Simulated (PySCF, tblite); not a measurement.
# C₄H₇ radical: changes of charge

What do calculations give for the changes of charge of C₄H₇ radical (`[CH2]C(=C)C`)?

Computed with tblite 0.8.0 and PySCF 2.14.0 and routines of our own; the level stands in each step. Atoms count from 0.

### 1 The starting structure

11 atoms, charge 0, multiplicity 2; geometry from: start built from the parent or by distance geometry.

### 2 Relaxing the molecule with GFN2-xTB

The job: settings as JSON, then the geometry in Å.

```
{"job": {"kind": "relax", "xc": "GFN2-xTB", "basis": "xTB"}, "charge": 0, "multiplicity": 2}
C     -0.259700     1.369000    -0.793300
C      0.192100     0.111100    -0.172900
C      1.512200    -0.194400    -0.019400
C     -0.823300    -0.844800     0.332700
H     -1.387200     1.432400    -0.788600
H      0.096200     2.213000    -0.148400
H      1.731900    -1.133500     0.445900
H      2.304600     0.469700    -0.357700
H     -1.768900    -0.360000     0.631500
H     -1.124100    -1.627000    -0.406000
H     -0.462800    -1.430200     1.224300
```

Started as:

```bash
$ OMP_NUM_THREADS=1 python redox_run.py task.json out
```

This one command runs all jobs of the session in turn.

Log:

```text
step      E/eV     max force
  0    -326.62241    3.575
  1    -326.89347    2.343
  2    -327.07727    1.246
  3    -327.20188    1.058
  4    -327.29321    0.937
  5    -327.31862    0.700
  6    -327.36078    0.458
  7    -327.38404    0.534
  8    -327.41345    0.503
  9    -327.45414    0.721
 10    -327.49025    0.735
 11    -327.51564    0.514
 12    -327.53088    0.571
 13    -327.54571    0.485
 14    -327.56805    0.278
 15    -327.57534    0.253
 16    -327.58413    0.233
 17    -327.58963    0.172
 18    -327.59308    0.143
 19    -327.59481    0.126
 20    -327.59639    0.123
 21    -327.59861    0.125
 22    -327.60051    0.103
 23    -327.60154    0.088
 24    -327.60216    0.075
 25    -327.60257    0.050
 26    -327.60285    0.039
 27    -327.60298    0.024
 28    -327.60303    0.015
 29    -327.60305    0.013
 30    -327.60307    0.015
 31    -327.60309    0.012
 32    -327.60310    0.007
```

The steps of the relaxation:

```csv
step,energy from step 0 (eV),largest force (eV/Å)
0,0.0000,3.5752
1,-0.2711,2.3431
2,-0.4549,1.2456
3,-0.5795,1.0579
4,-0.6708,0.9365
5,-0.6962,0.7001
6,-0.7384,0.4581
7,-0.7616,0.5342
8,-0.7910,0.5034
9,-0.8317,0.7208
10,-0.8678,0.7348
11,-0.8932,0.5138
12,-0.9085,0.5705
13,-0.9233,0.4852
14,-0.9456,0.2780
15,-0.9529,0.2532
16,-0.9617,0.2328
17,-0.9672,0.1717
18,-0.9707,0.1429
19,-0.9724,0.1265
20,-0.9740,0.1227
21,-0.9762,0.1251
22,-0.9781,0.1025
23,-0.9791,0.0881
24,-0.9798,0.0747
25,-0.9802,0.0497
26,-0.9804,0.0394
27,-0.9806,0.0244
28,-0.9806,0.0151
29,-0.9806,0.0131
30,-0.9807,0.0146
31,-0.9807,0.0117
32,-0.9807,0.0072
```

Distances of close pairs at the start and the end, largest changes first:

```csv
bond,before (Å),after (Å),change (Å)
C0–C1,1.474,1.376,-0.098
C0–H4,1.129,1.075,-0.054
C0–H5,1.120,1.075,-0.045
C3–H10,1.126,1.087,-0.038
C3–H9,1.117,1.090,-0.027
C1–C3,1.483,1.506,+0.022
C3–H8,1.104,1.087,-0.017
C1–C2,1.364,1.377,+0.013
```

The next job starts from the end point, and lists it.

### 3 Vibrational analysis with GFN2-xTB

The job: settings as JSON, then the geometry in Å.

```
{"job": {"kind": "ir", "xc": "GFN2-xTB", "basis": "xTB"}, "charge": 0, "multiplicity": 2}
C     -0.327627     1.360447    -0.484618
C      0.121486     0.136474    -0.044764
C      1.465072    -0.153265     0.039733
C     -0.875949    -0.924411     0.337992
H     -1.376335     1.586274    -0.551480
H      0.363127     2.130963    -0.776931
H      1.813124    -1.109754     0.384686
H      2.207680     0.572533    -0.238430
H     -1.831291    -0.482339     0.607985
H     -1.038073    -1.598977    -0.502444
H     -0.510364    -1.512603     1.176343
```

Log:

```text
mode    cm-1     km/mol
  1      -5.0      0.46
  2     403.7      0.49
  3     421.7      0.13
  4     469.6      2.23
  5     518.2      0.58
  6     521.6      0.30
  7     755.9     54.76
  8     765.9      1.67
  9     900.0      2.28
 10     930.4      0.21
 11    1029.7      1.21
 12    1035.2      5.52
 13    1036.2      3.03
 14    1361.3      7.82
 15    1368.9      0.90
 16    1406.6      9.78
 17    1459.2      2.54
 18    1487.8      4.04
 19    1491.0      6.06
 20    1494.1      4.66
 21    3007.9     27.73
 22    3038.9     23.10
 23    3047.2     23.55
 24    3115.0     15.29
 25    3119.6     14.82
 26    3148.5     19.25
 27    3155.8     56.25
ZPE 242.212  H(298)-E 259.008  G(298)-E 166.476 kJ/mol  S 310.35 J/(mol K)
```

The strongest bands and the atoms that carry them (share of the mass-weighted mode):

```csv
cm⁻¹,km/mol,atoms
756,54.8,"H7 29 %, H6 18 %, H5 17 %, C2 17 %"
3008,27.7,H9 91 %
3039,23.1,H10 91 %
3047,23.6,H8 92 %
3115,15.3,"H5 42 %, H4 30 %, H7 14 %, H6 10 %"
3120,14.8,"H7 40 %, H6 32 %, H5 13 %, H4 10 %"
3148,19.2,"H4 36 %, H5 25 %, H6 17 %, H7 13 %"
3156,56.2,"H6 33 %, H7 27 %, H4 17 %, H5 13 %"
```

### 4 Geometry optimisation at PBE0-D3(BJ)/ma-def2-SVP

The job, as its differences from that of step 3:

```diff
@@ -1,2 +1,2 @@
-{"job": {"kind": "ir", "xc": "GFN2-xTB", "basis": "xTB"}, "charge": 0, "multiplicity": 2}
+{"job": {"xc": "PBE0", "basis": "ma-def2-SVP", "d3": "d3bj", "grid": 1, "kind": "geom"}, "charge": 0, "multiplicity": 2}
 C     -0.327627     1.360447    -0.484618
```

Log:

```text
step   0  E = -156.27389306  max force = 0.012618
step   1  E = -156.27552965  max force = 0.001848
step   2  E = -156.27553909  max force = 0.000057
optimisation converged
```

Wall time 14 s (1 thread of Arm Neoverse V1, shared host).

Relaxation path:

```csv
step,energy from step 0 (eV),largest force component (eV/Å)
0,0.0000,0.6488
1,-0.0445,0.0950
2,-0.0448,0.0029
```

Close pairs (by a distance rule), those that changed most:

```csv
bond,before (Å),after (Å),change (Å)
C2–H6,1.075,1.093,+0.018
C2–H7,1.075,1.093,+0.018
C0–H5,1.075,1.093,+0.018
C0–H4,1.075,1.092,+0.018
C1–C2,1.377,1.393,+0.015
C0–C1,1.376,1.390,+0.014
C3–H8,1.087,1.099,+0.012
C3–H9,1.090,1.102,+0.012
```

The end geometry stands in the next job.

```csv
at the end point,value
point group (found at 0.08 Å tolerance),C1
"rotational constants (GHz, main isotopes)","9.915, 8.818, 4.808"
dipole moment (D),0.35
⟨S²⟩,0.791
```

### 5 Harmonic vibrations (C₄H₇ radical): PBE0-D3(BJ)/ma-def2-SVP

The job: settings as JSON, then the geometry in Å.

```
{"job": {"xc": "PBE0", "basis": "ma-def2-SVP", "d3": "d3bj", "grid": 2, "kind": "hessian"}, "charge": 0, "multiplicity": 2}
C     -0.327041     1.374951    -0.480361
C      0.119720     0.134582    -0.040224
C      1.479841    -0.152175     0.043685
C     -0.882970    -0.930985     0.329668
H     -1.392550     1.608607    -0.540480
H      0.379680     2.153390    -0.779069
H      1.836886    -1.122314     0.397472
H      2.229408     0.589762    -0.242827
H     -1.855097    -0.495516     0.600687
H     -1.050280    -1.615638    -0.517694
H     -0.531673    -1.537431     1.177197
```

Log:

```text
coarse grid: 8688 points
cycle   1  E = -156.2246100318  dE =  1.689e-01  |g| = 1.953e-01  |ddm| = 2.445e+00
cycle   2  E = -156.2290660673  dE = -4.456e-03  |g| = 1.937e-01  |ddm| = 4.620e-01
cycle   3  E = -156.2508001314  dE = -2.173e-02  |g| = 2.454e-02  |ddm| = 2.328e-01
cycle   4  E = -156.2512984426  dE = -4.983e-04  |g| = 1.965e-02  |ddm| = 5.087e-02
cycle   5  E = -156.2516103643  dE = -3.119e-04  |g| = 4.985e-03  |ddm| = 2.684e-02
cycle   6  E = -156.2516747482  dE = -6.438e-05  |g| = 1.315e-03  |ddm| = 1.977e-02
cycle   7  E = -156.2516771022  dE = -2.354e-06  |g| = 3.626e-04  |ddm| = 4.159e-03
final grid: 82440 points
cycle   8  E = -156.2755408094  dE = -1.793e-05  |g| = 4.157e-03  |ddm| = 2.266e-02
cycle   9  E = -156.2755390698  dE =  1.740e-06  |g| = 4.551e-03  |ddm| = 9.900e-03
cycle  10  E = -156.2755508201  dE = -1.175e-05  |g| = 4.726e-04  |ddm| = 5.326e-03
cycle  11  E = -156.2755509305  dE = -1.104e-07  |g| = 5.395e-05  |ddm| = 4.893e-04
cycle  12  E = -156.2755509325  dE = -1.934e-09  |g| = 1.632e-05  |ddm| = 1.059e-04
cycle  13  E = -156.2755509326  dE = -1.270e-10  |g| = 1.390e-05  |ddm| = 4.032e-05
cycle  14  E = -156.2755509327  dE = -1.247e-10  |g| = 2.943e-06  |ddm| = 1.786e-05
cycle  15  E = -156.2755509327  dE = -8.356e-12  |g| = 6.861e-07  |ddm| = 7.017e-06
converged SCF energy = -156.2755509327

mode    cm-1
  1      -9.6
  2     410.7
  3     432.3
  4     486.3
  5     534.8
  6     554.8
  7     764.3
  8     795.3
  9     873.2
 10     954.6
 11    1016.9
 12    1034.4
 13    1041.2
 14    1335.4
 15    1357.1
 16    1410.3
 17    1454.8
 18    1465.3
 19    1483.3
 20    1528.8
 21    3059.2
 22    3146.1
 23    3162.8
 24    3168.7
 25    3169.9
 26    3277.0
 27    3278.2
ZPE 246.460  H(298)-E 263.043  G(298)-E 171.551 kJ/mol  S 306.87 J/(mol K)
```

Run time: 4.4 min. Hardware: 1 thread of Arm Neoverse V1, shared host; peak memory 1.7 GiB.

Zero-point energy 246.46 kJ/mol (xTB gave 242.21).

### 6 Single point (C4H7 radical): wB97X-D3(BJ)/ma-def2-TZVP

Geometry: PBE0-D3(BJ)/ma-def2-SVP.

The job, as its differences from that of step 5:

```diff
@@ -1,2 +1,2 @@
-{"job": {"xc": "PBE0", "basis": "ma-def2-SVP", "d3": "d3bj", "grid": 2, "kind": "hessian"}, "charge": 0, "multiplicity": 2}
+{"job": {"kind": "sp", "xc": "wB97X", "basis": "ma-def2-TZVP", "d3": "d3bj", "grid": 2}, "charge": 0, "multiplicity": 2}
 C     -0.327041     1.374951    -0.480361
```

Log:

```text
coarse grid: 8688 points
cycle   1  E = -156.7110292953  dE =  3.432e-01  |g| = 1.392e-01  |ddm| = 1.625e+00
cycle   2  E = -156.7251114034  dE = -1.408e-02  |g| = 5.213e-02  |ddm| = 2.192e-01
cycle   3  E = -156.7272477801  dE = -2.136e-03  |g| = 2.454e-02  |ddm| = 6.998e-02
cycle   4  E = -156.7279784968  dE = -7.307e-04  |g| = 8.839e-03  |ddm| = 3.738e-02
cycle   5  E = -156.7282230519  dE = -2.446e-04  |g| = 4.406e-03  |ddm| = 2.136e-02
cycle   6  E = -156.7282645996  dE = -4.155e-05  |g| = 1.705e-03  |ddm| = 9.514e-03
cycle   7  E = -156.7282691605  dE = -4.561e-06  |g| = 3.127e-04  |ddm| = 3.854e-03
final grid: 82440 points
cycle   8  E = -156.7152393514  dE = -3.321e-05  |g| = 1.661e-03  |ddm| = 4.065e-02
cycle   9  E = -156.7152406307  dE = -1.279e-06  |g| = 9.802e-04  |ddm| = 4.518e-03
cycle  10  E = -156.7152411266  dE = -4.959e-07  |g| = 2.303e-04  |ddm| = 9.156e-04
cycle  11  E = -156.7152412005  dE = -7.389e-08  |g| = 1.257e-04  |ddm| = 4.673e-04
cycle  12  E = -156.7152412205  dE = -2.001e-08  |g| = 5.909e-05  |ddm| = 1.738e-04
cycle  13  E = -156.7152412309  dE = -1.041e-08  |g| = 1.256e-05  |ddm| = 1.896e-04
cycle  14  E = -156.7152412314  dE = -5.029e-10  |g| = 4.832e-06  |ddm| = 3.953e-05
converged SCF energy = -156.7152412314
```

It took 14 s on 1 thread of Arm Neoverse V1, shared host.

### 7 Single point (C₄H₇+): wB97X-D3(BJ)/ma-def2-TZVP

Geometry: PBE0-D3(BJ)/ma-def2-SVP, that of another charge or spin state.

The job, as its differences from that of step 6:

```diff
@@ -1,2 +1,2 @@
-{"job": {"kind": "sp", "xc": "wB97X", "basis": "ma-def2-TZVP", "d3": "d3bj", "grid": 2}, "charge": 0, "multiplicity": 2}
+{"job": {"kind": "sp", "xc": "wB97X", "basis": "ma-def2-TZVP", "d3": "d3bj", "grid": 2}, "charge": 1, "multiplicity": 1}
 C     -0.327041     1.374951    -0.480361
```

Log:

```text
coarse grid: 8688 points
cycle   1  E = -156.3971980290  dE =  6.570e-01  |g| = 3.312e-01  |ddm| = 2.249e+00
cycle   2  E = -156.4292103031  dE = -3.201e-02  |g| = 1.772e-01  |ddm| = 6.175e-01
cycle   3  E = -156.4366926241  dE = -7.482e-03  |g| = 2.533e-02  |ddm| = 1.817e-01
cycle   4  E = -156.4369111020  dE = -2.185e-04  |g| = 9.701e-03  |ddm| = 9.426e-02
cycle   5  E = -156.4369341813  dE = -2.308e-05  |g| = 2.534e-03  |ddm| = 1.280e-02
cycle   6  E = -156.4369362460  dE = -2.065e-06  |g| = 1.194e-03  |ddm| = 6.289e-03
final grid: 82440 points
cycle   7  E = -156.4234230058  dE = -3.311e-05  |g| = 2.587e-03  |ddm| = 5.775e-02
cycle   8  E = -156.4234239464  dE = -9.406e-07  |g| = 1.771e-03  |ddm| = 5.484e-03
cycle   9  E = -156.4234246560  dE = -7.096e-07  |g| = 4.038e-04  |ddm| = 1.542e-03
cycle  10  E = -156.4234246953  dE = -3.930e-08  |g| = 1.590e-04  |ddm| = 5.026e-04
cycle  11  E = -156.4234247022  dE = -6.907e-09  |g| = 2.159e-05  |ddm| = 1.577e-04
converged SCF energy = -156.4234247022
```

Run time: 6.2 s. Hardware: 1 thread of Arm Neoverse V1, shared host.

### 8 Geometry optimisation with GFN2-xTB

This step treats C4H7+, `C=C([CH2+])C`.

The job: settings as JSON, then the geometry in Å.

```
{"job": {"kind": "relax", "xc": "GFN2-xTB", "basis": "xTB"}, "charge": 1, "multiplicity": 1}
C     -0.310800     1.368800    -0.485600
C      0.109000     0.143200    -0.063200
C      1.497300    -0.159800     0.046900
C     -0.885500    -0.916400     0.309100
H     -1.395800     1.604800    -0.529100
H      0.368700     2.151700    -0.787800
H      1.837300    -1.116500     0.386500
H      2.240900     0.598800    -0.237800
H     -1.846100    -0.502400     0.599500
H     -1.059600    -1.618300    -0.512400
H     -0.538600    -1.541400     1.170300
```

Log:

```text
step      E/eV     max force
  0    -314.93180    2.195
  1    -315.00222    1.022
  2    -315.01843    0.355
  3    -315.02545    0.210
  4    -315.02935    0.132
  5    -315.03058    0.107
  6    -315.03141    0.107
  7    -315.03227    0.099
  8    -315.03319    0.088
  9    -315.03397    0.091
 10    -315.03459    0.070
 11    -315.03507    0.073
 12    -315.03545    0.062
 13    -315.03579    0.050
 14    -315.03611    0.057
 15    -315.03641    0.050
 16    -315.03660    0.035
 17    -315.03667    0.019
 18    -315.03669    0.012
 19    -315.03670    0.009
```

Along the way:

```csv
step,energy from step 0 (eV),largest force (eV/Å)
0,0.0000,2.1953
1,-0.0704,1.0215
2,-0.0866,0.3551
3,-0.0936,0.2100
4,-0.0976,0.1322
5,-0.0988,0.1073
6,-0.0996,0.1067
7,-0.1005,0.0992
8,-0.1014,0.0881
9,-0.1022,0.0912
10,-0.1028,0.0697
11,-0.1033,0.0728
12,-0.1037,0.0624
13,-0.1040,0.0496
14,-0.1043,0.0570
15,-0.1046,0.0502
16,-0.1048,0.0348
17,-0.1049,0.0186
18,-0.1049,0.0124
19,-0.1049,0.0091
```

Close pairs (by a distance rule), those that changed most:

```csv
bond,before (Å),after (Å),change (Å)
C1–C2,1.425,1.388,-0.038
C3–H10,1.119,1.087,-0.032
C0–H4,1.111,1.084,-0.027
C0–C1,1.363,1.388,+0.025
C2–H7,1.100,1.083,-0.017
C1–C3,1.500,1.486,-0.014
C2–H6,1.071,1.084,+0.013
C3–H9,1.094,1.091,-0.003
```

The final coordinates are the input of the step that follows.

### 9 Infrared spectrum with GFN2-xTB

The job: settings as JSON, then the geometry in Å.

```
{"job": {"kind": "ir", "xc": "GFN2-xTB", "basis": "xTB"}, "charge": 1, "multiplicity": 1}
C     -0.303100     1.360742    -0.481904
C      0.094532     0.105885    -0.042880
C      1.459584    -0.132030     0.029855
C     -0.892242    -0.939528     0.333634
H     -1.352137     1.625252    -0.548056
H      0.413390     2.119493    -0.770834
H      1.843478    -1.084961     0.375405
H      2.188021     0.619364    -0.247869
H     -1.853002    -0.507753     0.598519
H     -1.050582    -1.610588    -0.511990
H     -0.531170    -1.543303     1.162247
```

Log:

```text
mode    cm-1     km/mol
  1      36.2      3.56
  2     173.2     17.24
  3     390.9      0.48
  4     409.2      0.32
  5     426.8      1.52
  6     450.6     15.42
  7     898.0      2.00
  8     900.7      3.86
  9     936.8     33.09
 10     963.5      0.06
 11     988.6      6.00
 12    1013.6     15.24
 13    1040.6     27.15
 14    1312.9     57.96
 15    1322.4      0.88
 16    1382.3     79.66
 17    1419.1     10.57
 18    1442.9     20.63
 19    1466.0     67.35
 20    1500.3     88.85
 21    3012.0      4.28
 22    3038.3     86.48
 23    3043.3     11.18
 24    3062.9      0.46
 25    3073.7      1.66
 26    3079.3     13.43
 27    3083.2     20.87
ZPE 238.457  H(298)-E 256.222  G(298)-E 165.342 kJ/mol  S 304.81 J/(mol K)
```

Which atoms move in the most intense modes:

```csv
cm⁻¹,km/mol,atoms
937,33.1,"H5 22 %, H7 20 %, H4 14 %, C0 13 %"
1041,27.1,"H8 32 %, H10 27 %, C3 19 %"
1313,58.0,"H6 26 %, H4 23 %, H7 20 %, H5 17 %"
1382,79.7,"H9 37 %, H10 30 %, H8 17 %, C3 15 %"
1466,67.3,"C1 33 %, C2 14 %, H10 13 %, H8 12 %"
1500,88.8,"C1 52 %, C0 17 %, C2 14 %"
3038,86.5,"H4 26 %, H5 26 %, H6 22 %, H7 21 %"
3083,20.9,"H7 25 %, H5 22 %, H6 21 %, H4 20 %"
```

### 10 Geometry optimisation at PBE0-D3(BJ)/ma-def2-SVP

This step treats C₄H₇+, `C=C([CH2+])C`.

The job, as its differences from that of step 9:

```diff
@@ -1,2 +1,2 @@
-{"job": {"kind": "ir", "xc": "GFN2-xTB", "basis": "xTB"}, "charge": 1, "multiplicity": 1}
+{"job": {"xc": "PBE0", "basis": "ma-def2-SVP", "d3": "d3bj", "grid": 1, "kind": "geom"}, "charge": 1, "multiplicity": 1}
 C     -0.303100     1.360742    -0.481904
```

Log:

```text
step   0  E = -155.98193055  max force = 0.008883
step   1  E = -155.98322353  max force = 0.001773
step   2  E = -155.98324501  max force = 0.000237
step   3  E = -155.98324499  max force = 0.000093
optimisation converged
```

It took 11 s on 1 thread of Arm Neoverse V1, shared host.

Along the way:

```csv
step,energy from step 0 (eV),largest force component (eV/Å)
0,0.0000,0.4568
1,-0.0352,0.0912
2,-0.0358,0.0122
3,-0.0358,0.0048
```

Close pairs (by a distance rule), those that changed most:

```csv
bond,before (Å),after (Å),change (Å)
C2–H6,1.084,1.097,+0.013
C0–H4,1.084,1.097,+0.013
C2–H7,1.083,1.096,+0.013
C0–H5,1.083,1.096,+0.013
C1–C3,1.486,1.498,+0.012
C3–H8,1.086,1.098,+0.011
C3–H10,1.087,1.098,+0.011
C3–H9,1.091,1.102,+0.011
```

The end geometry stands in the next job.

```csv
at the end point,value
point group (found at 0.08 Å tolerance),C1
"rotational constants (GHz, main isotopes)","10.577, 8.408, 4.826"
```

### 11 Harmonic vibrations (C₄H₇+, C=C([CH2+])C): PBE0-D3(BJ)/ma-def2-SVP

The job: settings as JSON, then the geometry in Å.

```
{"job": {"xc": "PBE0", "basis": "ma-def2-SVP", "d3": "d3bj", "grid": 2, "kind": "hessian"}, "charge": 1, "multiplicity": 1}
C     -0.280429     1.359994    -0.474979
C      0.083208     0.091469    -0.039004
C      1.456740    -0.111594     0.028298
C     -0.913114    -0.965122     0.327018
H     -1.332401     1.662472    -0.548557
H      0.472450     2.105558    -0.754544
H      1.880935    -1.059033     0.383697
H      2.164901     0.671194    -0.266006
H     -1.881365    -0.527342     0.601642
H     -1.079048    -1.637673    -0.530006
H     -0.556352    -1.577010     1.166442
```

Log:

```text
coarse grid: 8688 points
cycle   1  E = -155.9409796602  dE =  4.672e-01  |g| = 2.443e-01  |ddm| = 3.406e+00
cycle   2  E = -155.9435708245  dE = -2.591e-03  |g| = 2.429e-01  |ddm| = 7.377e-01
cycle   3  E = -155.9593870907  dE = -1.582e-02  |g| = 2.850e-02  |ddm| = 2.926e-01
cycle   4  E = -155.9595054634  dE = -1.184e-04  |g| = 1.799e-02  |ddm| = 5.077e-02
cycle   5  E = -155.9595865030  dE = -8.104e-05  |g| = 4.726e-03  |ddm| = 2.157e-02
cycle   6  E = -155.9595913974  dE = -4.894e-06  |g| = 2.356e-03  |ddm| = 6.523e-03
final grid: 82440 points
cycle   7  E = -155.9832317570  dE = -1.269e-05  |g| = 7.655e-03  |ddm| = 2.764e-02
cycle   8  E = -155.9832022908  dE =  2.947e-05  |g| = 1.247e-02  |ddm| = 2.005e-02
cycle   9  E = -155.9832467994  dE = -4.451e-05  |g| = 2.729e-03  |ddm| = 1.379e-02
cycle  10  E = -155.9832490217  dE = -2.222e-06  |g| = 2.754e-04  |ddm| = 2.828e-03
cycle  11  E = -155.9832490405  dE = -1.879e-08  |g| = 5.832e-05  |ddm| = 3.138e-04
cycle  12  E = -155.9832490413  dE = -8.183e-10  |g| = 1.031e-05  |ddm| = 6.210e-05
cycle  13  E = -155.9832490413  dE = -2.319e-11  |g| = 3.912e-06  |ddm| = 1.346e-05
converged SCF energy = -155.9832490413

mode    cm-1
  1      35.5
  2     220.8
  3     400.5
  4     446.0
  5     478.5
  6     643.2
  7     877.9
  8     966.2
  9    1029.9
 10    1044.5
 11    1059.1
 12    1120.6
 13    1123.7
 14    1385.0
 15    1399.1
 16    1424.9
 17    1449.8
 18    1467.0
 19    1571.3
 20    1606.8
 21    3075.9
 22    3159.5
 23    3160.3
 24    3171.1
 25    3200.2
 26    3278.2
 27    3279.9
ZPE 251.667  H(298)-E 268.485  G(298)-E 179.246 kJ/mol  S 299.31 J/(mol K)
```

It took 2 min on 1 thread of Arm Neoverse V1, shared host; peak memory 1.6 GiB.

Zero-point energy 251.67 kJ/mol (xTB gave 238.46).

### 12 Single point (C4H7 radical): wB97X-D3(BJ)/ma-def2-TZVP

Geometry: PBE0-D3(BJ)/ma-def2-SVP, that of another charge or spin state.

The job, as its differences from that of step 11:

```diff
@@ -1,2 +1,2 @@
-{"job": {"xc": "PBE0", "basis": "ma-def2-SVP", "d3": "d3bj", "grid": 2, "kind": "hessian"}, "charge": 1, "multiplicity": 1}
+{"job": {"kind": "sp", "xc": "wB97X", "basis": "ma-def2-TZVP", "d3": "d3bj", "grid": 2}, "charge": 0, "multiplicity": 2}
 C     -0.280429     1.359994    -0.474979
```

Log:

```text
coarse grid: 8688 points
cycle   1  E = -156.7084968649  dE =  3.643e-01  |g| = 1.408e-01  |ddm| = 1.626e+00
cycle   2  E = -156.7225732890  dE = -1.408e-02  |g| = 5.380e-02  |ddm| = 2.151e-01
cycle   3  E = -156.7247347941  dE = -2.162e-03  |g| = 2.449e-02  |ddm| = 7.039e-02
cycle   4  E = -156.7254584174  dE = -7.236e-04  |g| = 8.574e-03  |ddm| = 3.686e-02
cycle   5  E = -156.7257085153  dE = -2.501e-04  |g| = 3.143e-03  |ddm| = 2.285e-02
cycle   6  E = -156.7257403621  dE = -3.185e-05  |g| = 1.236e-03  |ddm| = 9.475e-03
cycle   7  E = -156.7257418395  dE = -1.477e-06  |g| = 2.993e-04  |ddm| = 2.151e-03
final grid: 82440 points
cycle   8  E = -156.7126701088  dE = -3.279e-05  |g| = 1.570e-03  |ddm| = 3.858e-02
cycle   9  E = -156.7126713087  dE = -1.200e-06  |g| = 8.557e-04  |ddm| = 4.200e-03
cycle  10  E = -156.7126716892  dE = -3.805e-07  |g| = 2.023e-04  |ddm| = 8.472e-04
cycle  11  E = -156.7126717561  dE = -6.683e-08  |g| = 9.857e-05  |ddm| = 4.807e-04
cycle  12  E = -156.7126717720  dE = -1.593e-08  |g| = 5.855e-05  |ddm| = 1.791e-04
cycle  13  E = -156.7126717798  dE = -7.837e-09  |g| = 1.219e-05  |ddm| = 1.589e-04
converged SCF energy = -156.7126717798
```

Wall time 14 s (1 thread of Arm Neoverse V1, shared host).

(Continued in part 2 of 3.)
